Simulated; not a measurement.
The input, for the program:

```yaml
crystal:
  periodic: [false, false, false]
  atoms:
    - {symbol: W, position_ang: [0.000000, 0.000000, 0.000000]}
    - {symbol: O, position_ang: [0.000000, 0.000000, 1.631200]}
basis:
  gaussian: {orbitals: def2-TZVPP}
total_charge: 1
magnetization: {spin_polarized: true, initial_magnetization: 1}
correlation: {method: ccsd_t, electrons: outside_noble_gas}
output: {forces: true}
```

```sh
$ dft run in.yaml --threads 2 --pin off --events-out ev --progress --plain --max-ram 24576MiB --backend cuda --devices 0, --max-vram 18GiB
```

The program prints:

```
580 factors; integrals over basis functions are off by at most 8.8e-4 eV
mean field evaluation 1: about -3817.8711 eV, gradient 6.6e1 eV
mean field evaluation 2: about -3817.8792 eV, gradient 6.6e1 eV
mean field evaluation 4: about -3834.1978 eV, gradient 6.0e0 eV
mean field evaluation 8: about -3834.4448 eV, gradient 5.2e-1 eV
mean field evaluation 16: about -3834.5065 eV, gradient 1.4e-1 eV
mean field evaluation 32: about -3834.5527 eV, gradient 2.1e0 eV
mean field evaluation 64: about -3834.2707 eV, gradient 2.6e0 eV
mean field evaluation 96: about -3834.5092 eV, gradient 4.4e-6 eV
mean field evaluation 128: about -3834.8774 eV, gradient 1.7e-6 eV
mean field evaluation 160: about -3835.7213 eV, gradient 5.0e-5 eV
...
mean field evaluation 1696: about -3833.5075 eV, gradient 7.9e-1 eV
mean field evaluation 1728: about -3833.5167 eV, gradient 1.8e-4 eV
mean field -3835.91341545 eV, -140.9672179423 hartree, gradient 2.7e-6 eV, S^2 1.815951; 29 other end points of the search recorded, 0 dependent functions left out
determinant -3835.91341545 eV, -140.9672179423 hartree, with singles and doubles -3846.12696870 eV, -141.3425591013 hartree
determinant -3835.72126606 eV, -140.9601565826 hartree, with singles and doubles -3846.03388986 eV, -141.3391385168 hartree
determinant -3835.24142536 eV, -140.9425227621 hartree, with singles and doubles -3845.84262897 eV, -141.3321098090 hartree
determinant -3834.87742290 eV, -140.9291459182 hartree, with singles and doubles -3845.20613409 eV, -141.3087190534 hartree
determinant -3834.40548081 eV, -140.9118023662 hartree, with singles and doubles -3844.19740767 eV, -141.2716490412 hartree
determinant -3834.30927397 eV, -140.9082668301 hartree, with singles and doubles -3844.15295628 eV, -141.2700154830 hartree
determinant -3834.27677083 eV, -140.9070723619 hartree, with singles and doubles -3844.13093470 eV, -141.2692062048 hartree
determinant -3834.21608315 eV, -140.9048421306 hartree, with singles and doubles -3844.07663990 eV, -141.2672109075 hartree
determinant -3834.13027372 eV, -140.9016886922 hartree, with singles and doubles -3844.79104601 eV, -141.2934648479 hartree
determinant -3834.09462922 eV, -140.9003787813 hartree, with singles and doubles -3843.96528418 eV, -141.2631186605 hartree
determinant -3833.87918747 eV, -140.8924614430 hartree, with singles and doubles -3843.84613661 eV, -141.2587400678 hartree
determinant -3833.71372222 eV, -140.8863807070 hartree, with singles and doubles -3843.75374218 eV, -141.2553446354 hartree
determinant -3833.62222732 eV, -140.8830183314 hartree, with singles and doubles -3843.78141462 eV, -141.2563615785 hartree
determinant -3833.51670742 eV, -140.8791405467 hartree, with singles and doubles -3843.71755720 eV, -141.2540148617 hartree
determinant -3833.49769978 eV, -140.8784420287 hartree, with singles and doubles -3843.67828864 eV, -141.2525717688 hartree
determinant -3833.37453717 eV, -140.8739158864 hartree, with singles and doubles -3843.51062636 eV, -141.2464102938 hartree
determinant -3835.91341545 eV, -140.9672179423 hartree, with singles and doubles -3846.20408776 eV, -141.3453931745 hartree
determinant -3835.72126606 eV, -140.9601565826 hartree, with singles and doubles -3846.14593314 eV, -141.3432560315 hartree
determinant -3835.24142536 eV, -140.9425227621 hartree, with singles and doubles -3846.02005903 eV, -141.3386302433 hartree
determinant -3834.87742290 eV, -140.9291459182 hartree, with singles and doubles -3845.14180447 eV, -141.3063549834 hartree
determinant -3834.40548081 eV, -140.9118023662 hartree, with singles and doubles -3844.15652127 eV, -141.2701464937 hartree
determinant -3834.30927397 eV, -140.9082668301 hartree, with singles and doubles -3844.08970248 eV, -141.2676909484 hartree
determinant -3834.27677083 eV, -140.9070723619 hartree, with singles and doubles -3844.08106630 eV, -141.2673735746 hartree
determinant -3834.21608315 eV, -140.9048421306 hartree, with singles and doubles -3844.01071860 eV, -141.2647883443 hartree
determinant -3834.13027372 eV, -140.9016886922 hartree, with singles and doubles -3844.72481115 eV, -141.2910307615 hartree
determinant -3834.09462922 eV, -140.9003787813 hartree, with singles and doubles -3843.92110142 eV, -141.2614949740 hartree
determinant -3833.87918747 eV, -140.8924614430 hartree, with singles and doubles -3843.79370209 eV, -141.2568131348 hartree
determinant -3833.71372222 eV, -140.8863807070 hartree, with singles and doubles -3843.69904462 eV, -141.2533345370 hartree
determinant -3833.62222732 eV, -140.8830183314 hartree, with singles and doubles -3843.70726084 eV, -141.2536364776 hartree
determinant -3833.51670742 eV, -140.8791405467 hartree, with singles and doubles -3843.62304174 eV, -141.2505414826 hartree
determinant -3833.49769978 eV, -140.8784420287 hartree, with singles and doubles -3843.61952824 eV, -141.2504123638 hartree
determinant -3833.37453717 eV, -140.8739158864 hartree, with singles and doubles -3843.43106615 eV, -141.2434865100 hartree
5 core orbitals not correlated: weight in the atoms' cores, before any rotation towards them, 0.967 or more for the frozen orbitals, at most 0.027 for the correlated occupied ones
reference -3835.72126606 eV, -140.9601565826 hartree; 6, 5 occupied and 76, 77 virtual orbitals, 580 factors
second order -10.78925720 eV of doubles, -0.00000000 eV of singles
cycle   1  -10.42467151 eV  change   -4.4e-6 eV  update   8.2e-6
cycle   2  -10.42467228 eV  change   -7.8e-7 eV  update   7.6e-6
cycle   1  -10.42468912 eV  update   3.9e-6
cycle   2  -10.42469402 eV  change   -4.9e-6 eV  update   3.5e-6
cycle   3  -10.42469339 eV  change    6.2e-7 eV  update   3.2e-6
cycle   4  -10.42469929 eV  change   -5.9e-6 eV  update   2.5e-6
cycle   5  -10.42470311 eV  change   -3.8e-6 eV  update   1.5e-6
cycle   6  -10.42470569 eV  change   -2.6e-6 eV  update   9.1e-7
perturbative correction -0.96544585 eV, -0.0354794807 hartree
WARN: the results are in doubt because among natural orbitals the method converges to other amplitudes
the calculation of the forces begins
Total energy: -3847.11141761 eV, -141.3787369312 hartree
Atom 0 at     0.000000     0.000000     0.000000 Å, force     0.000000    -0.000000    -1.993531 eV/Å
Atom 1 at     0.000000     0.000000     1.631200 Å, force     0.000000     0.000000     1.993531 eV/Å
Dipole moment:     0.000000     0.000000    -0.701639 e Å
In doubt: among natural orbitals the method converges to other amplitudes
```

Forces (eV/Å):
```
W    0.000  0.000 -1.994
O    0.000  0.000  1.994
```

The determinant lies 0.19 eV above the lowest one of its kind in the log. Its ⟨S²⟩ is 1.78 against 0.75 for a pure state.

Ran on 2 threads of AMD EPYC 7R13 with a shared H100 80 GB, shared host: 27 s wall, 0.92 GiB peak host memory.
